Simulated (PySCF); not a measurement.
PySCF job for C3H4, SMILES C=C=C, PBE/def2-TZVPD. The structure is a stationary point at PBE0-D3(BJ)/def2-TZVP.

```python
import numpy as np
from pyscf import gto, scf, dft, lo
from pyscf.data import radii
from pyscf.prop.polarizability import rks as pol

mol = gto.M(
    atom='''
    C     0.00000000   -0.00000000    1.29927267
    C     0.00000000    0.00000000    0.00000000
    C     0.00000000    0.00000000   -1.29927267
    H     0.65663901   -0.65663901    1.86026838
    H    -0.65663901    0.65663901    1.86026838
    H     0.65663901    0.65663901   -1.86026838
    H    -0.65663901   -0.65663901   -1.86026838
    ''',
    basis='def2-TZVPD',
    charge=0,
    spin=0,
    symmetry=True,
    max_memory=1600,
    verbose=4,
)
mf = dft.RKS(mol, xc='pbe').density_fit(auxbasis='def2-universal-jkfit')
mf.grids.level = 3
mf.conv_tol = 1e-10
mf.max_cycle = 100
mf.kernel()
mf.analyze()

# [left out here: the lines that compute and print the populations, bond orders and multipoles]
```

Program output:

```
PySCF version 2.14.0

[INPUT] verbose = 4
[INPUT] num. atoms = 7
[INPUT] num. electrons = 22
[INPUT] charge = 0
[INPUT] spin (= nelec alpha-beta = 2S) = 0
[INPUT] symmetry True subgroup None
[INPUT] Mole.unit = angstrom
[INPUT] Symbol           X                Y                Z      unit          X                Y                Z       unit  Magmom
[INPUT]  1 C      0.000000000000   0.000000000000   1.299272670000 AA    0.000000000000   0.000000000000   2.455269507432 Bohr   0.0
[INPUT]  2 C      0.000000000000   0.000000000000   0.000000000000 AA    0.000000000000   0.000000000000   0.000000000000 Bohr   0.0
[INPUT]  3 C      0.000000000000   0.000000000000  -1.299272670000 AA    0.000000000000   0.000000000000  -2.455269507432 Bohr   0.0
[INPUT]  4 H      0.656639010000  -0.656639010000   1.860268380000 AA    1.240867891606  -1.240867891606   3.515397756388 Bohr   0.0
[INPUT]  5 H     -0.656639010000   0.656639010000   1.860268380000 AA   -1.240867891606   1.240867891606   3.515397756388 Bohr   0.0
[INPUT]  6 H      0.656639010000   0.656639010000  -1.860268380000 AA    1.240867891606   1.240867891606  -3.515397756388 Bohr   0.0
[INPUT]  7 H     -0.656639010000  -0.656639010000  -1.860268380000 AA   -1.240867891606  -1.240867891606  -3.515397756388 Bohr   0.0

nuclear repulsion = 59.4331384746748
point group symmetry = D2d, use subgroup D2
symmetry origin: [0. 0. 0.]
symmetry axis x: [1. 0. 0.]
symmetry axis y: [-0.0000000e+00  1.0000000e+00 -1.8359077e-17]
symmetry axis z: [-0.0000000e+00  1.8359077e-17  1.0000000e+00]
num. orbitals of irrep A = 43
num. orbitals of irrep B1 = 38
num. orbitals of irrep B2 = 33
num. orbitals of irrep B3 = 33
number of shells = 59
number of NR pGTOs = 200
number of NR cGTOs = 147
basis = def2-TZVPD
ecp = {}


[settings echo left out]
init E= -116.69551248083
HOMO (B3) = -0.312931294299729  LUMO (B3) = -0.0899382283142797  gap/eV = 6.06795
cycle= 1 E= -116.487693617186  delta_E= 0.208  |g|= 0.434  |ddm|= 2.86
[...]
MO #64 (A #21), energy= 0.732685726896783 occ= 0
MO #65 (B1 #16), energy= 0.740821480002857 occ= 0
MO #66 (B1 #17), energy= 0.812495958865879 occ= 0
MO #67 (B1 #18), energy= 0.815258847404179 occ= 0
MO #68 (B1 #19), energy= 0.856382472560881 occ= 0
MO #69 (B2 #15), energy= 0.948331034001821 occ= 0
MO #70 (B3 #15), energy= 0.948331034001738 occ= 0
MO #71 (A #22), energy= 0.959982351678828 occ= 0
MO #72 (A #23), energy= 1.04448136671909 occ= 0
MO #73 (B2 #16), energy= 1.06463653510602 occ= 0
MO #74 (B3 #16), energy= 1.06463653510594 occ= 0
MO #75 (A #24), energy= 1.19748274222137 occ= 0
MO #76 (B1 #20), energy= 1.21260887558545 occ= 0
MO #77 (B1 #21), energy= 1.31581790149687 occ= 0
MO #78 (B2 #17), energy= 1.40382563814493 occ= 0
MO #79 (B3 #17), energy= 1.40382563814494 occ= 0
MO #80 (A #25), energy= 1.43397447416274 occ= 0
MO #81 (B2 #18), energy= 1.57184011729052 occ= 0
MO #82 (B3 #18), energy= 1.57184011729021 occ= 0
MO #83 (B1 #22), energy= 1.66037105343776 occ= 0
MO #84 (B2 #19), energy= 1.71738277280292 occ= 0
MO #85 (B3 #19), energy= 1.71738277280234 occ= 0
MO #86 (B2 #20), energy= 1.7613656785812 occ= 0
MO #87 (B3 #20), energy= 1.76136567858113 occ= 0
MO #88 (A #26), energy= 1.79282444737304 occ= 0
MO #89 (B1 #23), energy= 1.79326129165392 occ= 0
MO #90 (A #27), energy= 1.83873924700683 occ= 0
MO #91 (B2 #21), energy= 1.84091338531367 occ= 0
MO #92 (B3 #21), energy= 1.8409133853137 occ= 0
MO #93 (B1 #24), energy= 1.90887783322268 occ= 0
MO #94 (B1 #25), energy= 2.03101558382068 occ= 0
MO #95 (A #28), energy= 2.04653162811101 occ= 0
MO #96 (B2 #22), energy= 2.17574737724352 occ= 0
MO #97 (B3 #22), energy= 2.17574737724332 occ= 0
MO #98 (A #29), energy= 2.18521745582254 occ= 0
MO #99 (A #30), energy= 2.25911967280733 occ= 0
MO #100 (B2 #23), energy= 2.48719459508346 occ= 0
MO #101 (B3 #23), energy= 2.48719459508323 occ= 0
MO #102 (B2 #24), energy= 2.50422313164605 occ= 0
MO #103 (B3 #24), energy= 2.50422313164585 occ= 0
MO #104 (B1 #26), energy= 2.51053756007699 occ= 0
MO #105 (B1 #27), energy= 2.55275776462552 occ= 0
MO #106 (A #31), energy= 2.58829360990355 occ= 0
MO #107 (B2 #25), energy= 2.61961181016926 occ= 0
MO #108 (B3 #25), energy= 2.61961181016925 occ= 0
MO #109 (B1 #28), energy= 2.73761223113704 occ= 0
MO #110 (A #32), energy= 2.7453606646794 occ= 0
MO #111 (B1 #29), energy= 2.79496314990724 occ= 0
MO #112 (A #33), energy= 2.87434051530957 occ= 0
MO #113 (B2 #26), energy= 2.9675982176352 occ= 0
MO #114 (B3 #26), energy= 2.96759821763525 occ= 0
MO #115 (B1 #30), energy= 3.03657162259375 occ= 0
MO #116 (B2 #27), energy= 3.04885173629958 occ= 0
MO #117 (B3 #27), energy= 3.04885173629945 occ= 0
MO #118 (A #34), energy= 3.06751351763137 occ= 0
MO #119 (B1 #31), energy= 3.09250756315365 occ= 0
MO #120 (B2 #28), energy= 3.14067703205438 occ= 0
MO #121 (B3 #28), energy= 3.14067703205438 occ= 0
MO #122 (A #35), energy= 3.1438885232399 occ= 0
MO #123 (A #36), energy= 3.24686372295064 occ= 0
MO #124 (B1 #32), energy= 3.29007772042292 occ= 0
MO #125 (B2 #29), energy= 3.3219057683722 occ= 0
MO #126 (B3 #29), energy= 3.32190576837216 occ= 0
MO #127 (A #37), energy= 3.32825107439666 occ= 0
MO #128 (B2 #30), energy= 3.51513876330861 occ= 0
MO #129 (B3 #30), energy= 3.51513876330849 occ= 0
MO #130 (B1 #33), energy= 3.5194644774895 occ= 0
MO #131 (A #38), energy= 3.78599168774461 occ= 0
MO #132 (A #39), energy= 3.85916946800547 occ= 0
MO #133 (B1 #34), energy= 3.89453615042114 occ= 0
MO #134 (B2 #31), energy= 4.09476494201654 occ= 0
MO #135 (B3 #31), energy= 4.09476494201592 occ= 0
MO #136 (B1 #35), energy= 4.12014065379998 occ= 0
MO #137 (B2 #32), energy= 4.34441864130959 occ= 0
MO #138 (B3 #32), energy= 4.34441864130953 occ= 0
MO #139 (B1 #36), energy= 4.59395504556334 occ= 0
MO #140 (A #40), energy= 4.68503308103736 occ= 0
MO #141 (B2 #33), energy= 4.94373068458891 occ= 0
MO #142 (B3 #33), energy= 4.94373068458868 occ= 0
MO #143 (A #41), energy= 5.1112315671808 occ= 0
MO #144 (B1 #37), energy= 5.18373670596073 occ= 0
MO #145 (B1 #38), energy= 22.2647952231267 occ= 0
MO #146 (A #42), energy= 22.3522697047546 occ= 0
MO #147 (A #43), energy= 23.3630251844246 occ= 0
 ** Mulliken pop on meta-lowdin orthogonal AOs  **
 ** Mulliken pop  **
pop of  0 C 1s            1.99984
pop of  0 C 2s            1.00005
pop of  0 C 3s            0.00388
pop of  0 C 4s            0.00107
pop of  0 C 5s            0.00018
pop of  0 C 6s            0.00009
pop of  0 C 2px           1.10755
pop of  0 C 2py           1.10755
pop of  0 C 2pz           1.07587
pop of  0 C 3px           0.00235
pop of  0 C 3py           0.00235
pop of  0 C 3pz           0.00420
pop of  0 C 4px           0.00020
pop of  0 C 4py           0.00020
pop of  0 C 4pz           0.00224
pop of  0 C 3dxy          0.00152
pop of  0 C 3dyz          0.00051
pop of  0 C 3dz^2         0.00259
pop of  0 C 3dxz          0.00051
pop of  0 C 3dx2-y2       0.00000
pop of  0 C 4dxy          0.00011
pop of  0 C 4dyz          0.00022
pop of  0 C 4dz^2         0.00018
pop of  0 C 4dxz          0.00022
pop of  0 C 4dx2-y2       0.00000
pop of  0 C 5dxy          0.00019
pop of  0 C 5dyz          0.00047
pop of  0 C 5dz^2         0.00042
pop of  0 C 5dxz          0.00047
pop of  0 C 5dx2-y2       0.00000
pop of  0 C 4f-3          0.00029
pop of  0 C 4f-2          0.00068
pop of  0 C 4f-1          0.00022
pop of  0 C 4f+0          0.00090
pop of  0 C 4f+1          0.00022
pop of  0 C 4f+2          0.00000
pop of  0 C 4f+3          0.00029
pop of  1 C 1s            1.99984
pop of  1 C 2s            0.95513
pop of  1 C 3s            0.00524
pop of  1 C 4s            0.00106
pop of  1 C 5s            0.00057
pop of  1 C 6s            0.00015
pop of  1 C 2px           0.93882
pop of  1 C 2py           0.93882
pop of  1 C 2pz           1.08691
pop of  1 C 3px           0.00282
pop of  1 C 3py           0.00282
pop of  1 C 3pz           0.00424
pop of  1 C 4px           0.00021
pop of  1 C 4py           0.00021
pop of  1 C 4pz           0.00111
pop of  1 C 3dxy          0.00002
pop of  1 C 3dyz          0.00050
pop of  1 C 3dz^2         0.00282
pop of  1 C 3dxz          0.00050
pop of  1 C 3dx2-y2       0.00000
pop of  1 C 4dxy          0.00002
pop of  1 C 4dyz          0.00045
pop of  1 C 4dz^2         0.00002
pop of  1 C 4dxz          0.00045
pop of  1 C 4dx2-y2       0.00000
pop of  1 C 5dxy          0.00002
pop of  1 C 5dyz          0.00045
pop of  1 C 5dz^2         0.00070
pop of  1 C 5dxz          0.00045
pop of  1 C 5dx2-y2       0.00000
pop of  1 C 4f-3          0.00000
pop of  1 C 4f-2          0.00002
pop of  1 C 4f-1          0.00047
pop of  1 C 4f+0          0.00305
pop of  1 C 4f+1          0.00047
pop of  1 C 4f+2          0.00000
pop of  1 C 4f+3          0.00000
pop of  2 C 1s            1.99984
pop of  2 C 2s            1.00005
pop of  2 C 3s            0.00388
pop of  2 C 4s            0.00107
pop of  2 C 5s            0.00018
pop of  2 C 6s            0.00009
pop of  2 C 2px           1.10755
pop of  2 C 2py           1.10755
pop of  2 C 2pz           1.07587
pop of  2 C 3px           0.00235
pop of  2 C 3py           0.00235
pop of  2 C 3pz           0.00420
pop of  2 C 4px           0.00020
pop of  2 C 4py           0.00020
pop of  2 C 4pz           0.00224
pop of  2 C 3dxy          0.00152
pop of  2 C 3dyz          0.00051
pop of  2 C 3dz^2         0.00259
pop of  2 C 3dxz          0.00051
pop of  2 C 3dx2-y2       0.00000
pop of  2 C 4dxy          0.00011
pop of  2 C 4dyz          0.00022
pop of  2 C 4dz^2         0.00018
pop of  2 C 4dxz          0.00022
pop of  2 C 4dx2-y2       0.00000
pop of  2 C 5dxy          0.00019
pop of  2 C 5dyz          0.00047
pop of  2 C 5dz^2         0.00042
pop of  2 C 5dxz          0.00047
pop of  2 C 5dx2-y2       0.00000
pop of  2 C 4f-3          0.00029
pop of  2 C 4f-2          0.00068
pop of  2 C 4f-1          0.00022
pop of  2 C 4f+0          0.00090
pop of  2 C 4f+1          0.00022
pop of  2 C 4f+2          0.00000
pop of  2 C 4f+3          0.00029
pop of  3 H 1s            0.84291
pop of  3 H 2s            0.00469
pop of  3 H 3s            0.00284
pop of  3 H 2px           0.00072
pop of  3 H 2py           0.00072
pop of  3 H 2pz           0.00063
pop of  3 H 3px           0.00039
pop of  3 H 3py           0.00039
pop of  3 H 3pz           0.00080
pop of  4 H 1s            0.84291
pop of  4 H 2s            0.00469
pop of  4 H 3s            0.00284
pop of  4 H 2px           0.00072
pop of  4 H 2py           0.00072
pop of  4 H 2pz           0.00063
pop of  4 H 3px           0.00039
pop of  4 H 3py           0.00039
pop of  4 H 3pz           0.00080
pop of  5 H 1s            0.84291
pop of  5 H 2s            0.00469
pop of  5 H 3s            0.00284
pop of  5 H 2px           0.00072
pop of  5 H 2py           0.00072
pop of  5 H 2pz           0.00063
pop of  5 H 3px           0.00039
pop of  5 H 3py           0.00039
pop of  5 H 3pz           0.00080
pop of  6 H 1s            0.84291
pop of  6 H 2s            0.00469
pop of  6 H 3s            0.00284
pop of  6 H 2px           0.00072
pop of  6 H 2py           0.00072
pop of  6 H 2pz           0.00063
pop of  6 H 3px           0.00039
pop of  6 H 3py           0.00039
pop of  6 H 3pz           0.00080
 [note: PySCF takes these on meta-Lowdin orbitals]
 ** Mulliken atomic charges  **
charge of    0C =     -0.31764
charge of    1C =      0.05164
charge of    2C =     -0.31764
charge of    3H =      0.14591
charge of    4H =      0.14591
charge of    5H =      0.14591
charge of    6H =      0.14591
Dipole moment(X, Y, Z, Debye): -0.00000, -0.00000, -0.00000
Mulliken charges [-0.518   0.2056 -0.518   0.2076  0.2076  0.2076  0.2076] spin [0. 0. 0. 0. 0. 0. 0.]
lowdin charges [-0.0179 -0.2025 -0.0179  0.0596  0.0596  0.0596  0.0596] spin [0. 0. 0. 0. 0. 0. 0.]
meta_lowdin charges [-0.3176  0.0516 -0.3176  0.1459  0.1459  0.1459  0.1459] spin [0. 0. 0. 0. 0. 0. 0.]
IAO charges [-0.3812  0.0542 -0.3812  0.1771  0.1771  0.1771  0.1771] spin [0. 0. 0. 0. 0. 0. 0.]
bond order C1-C2: Mayer 2.029, Wiberg (Lowdin) 2.146
bond order C1-C3: Mayer 0.016, Wiberg (Lowdin) 0.519
bond order C2-C3: Mayer 2.029, Wiberg (Lowdin) 2.146
bond order C1-H4: Mayer 0.890, Wiberg (Lowdin) 0.885
bond order C2-H4: Mayer 0.078, Wiberg (Lowdin) 0.279
bond order C1-H5: Mayer 0.890, Wiberg (Lowdin) 0.885
bond order C2-H5: Mayer 0.078, Wiberg (Lowdin) 0.279
bond order H4-H5: Mayer 0.018, Wiberg (Lowdin) 0.122
bond order C2-H6: Mayer 0.078, Wiberg (Lowdin) 0.279
bond order C3-H6: Mayer 0.890, Wiberg (Lowdin) 0.885
bond order C2-H7: Mayer 0.078, Wiberg (Lowdin) 0.279
bond order C3-H7: Mayer 0.890, Wiberg (Lowdin) 0.885
bond order H6-H7: Mayer 0.018, Wiberg (Lowdin) 0.122
dipole / D [ 0. -0.  0.] traceless quadrupole (Buckingham) / D A [[-1.8123 -0.     -0.    ]
 [-0.     -1.8123  0.    ]
 [-0.      0.      3.6246]]
ESP charges [-0.6245  0.3028 -0.6245  0.2366  0.2366  0.2366  0.2366]
Isotropic polarizability 41.171848734
Polarizability anisotropy 33.2983358855
```

The calculation finished and met its thresholds.
